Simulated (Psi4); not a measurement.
**M06-2X/def2-QZVPD (density fitting, sweep point 6) run of MgNH2Cl (SMILES [NH2][Mg][Cl])**

Aim: the vertical singlet–triplet gap of MgNH2Cl at M06-2X/def2-QZVPD (density fitting, sweep point 6), from 2 runs. The job is set up through a Python script.

Program for the calculation: Psi4 1.11.

### 1 The structure to begin with

MgNH2Cl has 5 atoms, charge 0, and is taken as a singlet. As SMILES, `[NH2][Mg][Cl]`. Geometry: relaxed at PBE0-D4/def2-TZVP.

Bond lengths: N1–Mg2 1.874 Å, Mg2–Cl3 2.184 Å, N1–H4 1.009 Å, N1–H5 1.009 Å. Angles: N1–Mg2–Cl3 180.0°, Mg2–N1–H4 126.3°, Mg2–N1–H5 126.3°, H4–N1–H5 107.3°.

### 2 The energy at M06-2X/def2-QZVPD (density fitting, sweep point 6)

Input file clh2mgn.py:

```python
import psi4

psi4.set_memory(1600000000)
psi4.set_num_threads(1)
psi4.core.set_output_file('output.dat', False)

geom = psi4.geometry("""
0 1
N     -0.617700     0.544600    -0.444600
Mg     0.624500    -0.561800     0.418000
Cl     2.072300    -1.850800     1.423300
H     -0.787700     1.519100    -0.248100
H     -1.241500     0.275300    -1.190000
symmetry c1
""")

options = {'basis': 'def2-QZVPD', 'reference': 'rks', 'puream': True, 'scf_type': 'df', 'dft_radial_points': 99, 'dft_spherical_points': 590}
psi4.set_options(options)

e, wfn = psi4.energy("M06-2X", molecule=geom, return_wfn=True)
print(f'M06-2X energy: {e:.10f} Eh')
```

On the command line:

```console
$ python clh2mgn.py
```

output.dat, cut to the lines that bear on the results:

```text
[...]
  Running in c1 symmetry.
[...]
  Nuclear repulsion =  105.039113346600317
[...]
  Multiplicity = 1
[...]
  Nalpha       = 19
  Nbeta        = 19
[...]
    Number of basis functions: 259
[...]
   @DF-RKS iter   1:  -715.98451111397458   -5.07645e-01   3.62973e-03 DIIS/ADIIS
[...]
   @DF-RKS iter   8:  -716.34012902525183   -1.94467e-07   6.37287e-07 DIIS
[...]
    Orbital Energies [Eh]
    ---------------------
    Doubly Occupied:
       1A   -102.604082     2A    -47.598086     3A    -14.695472
       4A     -9.760767     5A     -7.483012     6A     -7.481785
       7A     -7.481751     8A     -3.348095     9A     -2.042840
      10A     -2.041809    11A     -2.037498    12A     -0.895958
      13A     -0.866041    14A     -0.516327    15A     -0.432257
      16A     -0.395981    17A     -0.366632    18A     -0.366538
      19A     -0.299548
[...]
  @DF-RKS Final Energy:  -716.34012902525183
   => Energetics <=
    Nuclear Repulsion Energy =            105.0391133466003168
    One-Electron Energy =               -1201.0636799291601164
    Two-Electron Energy =                 404.6109181559779131
    DFT Exchange-Correlation Energy =     -24.9264805986698299
    Empirical Dispersion Energy =           0.0000000000000000
    VV10 Nonlocal Energy =                  0.0000000000000000
    Total Energy =                       -716.3401290252517128
[...]
 Multipole Moments:
 ------------------------------------------------------------------------------------
     Multipole            Electronic (a.u.)      Nuclear  (a.u.)        Total (a.u.)
 ------------------------------------------------------------------------------------
 L = 1.  Multiply by 2.5417464519 to convert [e a0] to [Debye]
 Dipole X            :          4.2120388           -4.7824906           -0.5704519
 Dipole Y            :         -3.7503294            4.2572598            0.5069304
 Dipole Z            :          2.9235137           -3.3187773           -0.3952636
 Magnitude           :                                                    0.8594342
[...]
```

On the terminal:

```text
M06-2X energy: -716.3401290253 Eh
```

It took 37 s on 1 thread of Intel Xeon 6975P-C (Granite Rapids), shared host; peak memory 1.3 GiB.

### 3 The triplet, same level

Input file calc.py:

```python
import psi4

psi4.set_memory(1600000000)
psi4.set_num_threads(1)
psi4.core.set_output_file('output.dat', False)

m = psi4.geometry("""
0 3
N     -0.617700     0.544600    -0.444600
Mg     0.624500    -0.561800     0.418000
Cl     2.072300    -1.850800     1.423300
H     -0.787700     1.519100    -0.248100
H     -1.241500     0.275300    -1.190000
symmetry c1
""")

options = {'basis': 'def2-QZVPD', 'reference': 'uks', 'puream': True, 'scf_type': 'df', 'dft_radial_points': 99, 'dft_spherical_points': 590, 'maxiter': 150}
psi4.set_options(options)

e_tot = psi4.energy("m06-2x", molecule=m)
print('E =', round(e_tot, 9))
```

On the command line:

```console
$ python calc.py
```

output.dat, cut to the lines that bear on the results:

```text
[...]
  Running in c1 symmetry.
[...]
  Nuclear repulsion =  105.039113346600317
[...]
  Multiplicity = 3
[...]
  Nalpha       = 20
  Nbeta        = 18
[...]
    Number of basis functions: 259
[...]
   @DF-UKS iter   1:  -715.70056123843506   -2.23696e-01   3.73063e-03 DIIS/ADIIS
[...]
   @DF-UKS iter  13:  -716.19364605876001   -5.21861e-07   6.20774e-07 DIIS
[...]
   @S^2 Observed:                2.004739474E+00
[...]
    Orbital Energies [Eh]
    ---------------------
    Alpha Occupied:
       1A   -102.571275     2A    -47.594374     3A    -14.880028
       4A     -9.728164     5A     -7.450807     6A     -7.449200
       7A     -7.449136     8A     -3.342003     9A     -2.033930
      10A     -2.032851    11A     -2.032622    12A     -1.084051
      13A     -0.836752    14A     -0.669444    15A     -0.579053
      16A     -0.511211    17A     -0.377915    18A     -0.335878
      19A     -0.335697    20A     -0.161763
    Alpha Virtual:
      21A     -0.016722    22A     -0.005254    23A      0.008748
      24A      0.034408    25A      0.054122    26A      0.056992
[...]
  @DF-UKS Final Energy:  -716.19364605876001
   => Energetics <=
    Nuclear Repulsion Energy =            105.0391133466003168
    One-Electron Energy =               -1200.1738116510503005
    Two-Electron Energy =                 403.8110206229616779
    DFT Exchange-Correlation Energy =     -24.8699683772716327
    Empirical Dispersion Energy =           0.0000000000000000
    VV10 Nonlocal Energy =                  0.0000000000000000
    Total Energy =                       -716.1936460587600095
[...]
 Multipole Moments:
 ------------------------------------------------------------------------------------
     Multipole            Electronic (a.u.)      Nuclear  (a.u.)        Total (a.u.)
 ------------------------------------------------------------------------------------
 L = 1.  Multiply by 2.5417464519 to convert [e a0] to [Debye]
 Dipole X            :          2.8483691           -4.7824906           -1.9341215
 Dipole Y            :         -2.5347381            4.2572598            1.7225217
 Dipole Z            :          1.9758496           -3.3187773           -1.3429277
 Magnitude           :                                                    2.9174238
[...]
```

Standard output:

```text
E = -716.193646059
```

Run time: 88 s. Hardware: 1 thread of Intel Xeon 6975P-C (Granite Rapids), shared host; peak memory 1.3 GiB.

### 4 Summary of results

At M06-2X/def2-QZVPD (density fitting, sweep point 6):

| quantity | value |
| --- | --- |
| singlet: total energy | -716.34013 Eh |
| singlet: dipole moment | 2.18 D |
| singlet: HOMO energy | -8.15 eV |
| singlet: LUMO energy | -0.96 eV |
| singlet: HOMO–LUMO gap | 7.20 eV |
| triplet: total energy | -716.19365 Eh |
| triplet: dipole moment | 7.42 D |
| triplet: HOMO energy (highest over α and β) | -4.40 eV |
| triplet: ⟨S²⟩ | 2.005 |
| vertical energy of the triplet above the singlet | 3.986 eV |

What this shows: At this shape the triplet lies 3.99 eV (92 kcal/mol) above the singlet.
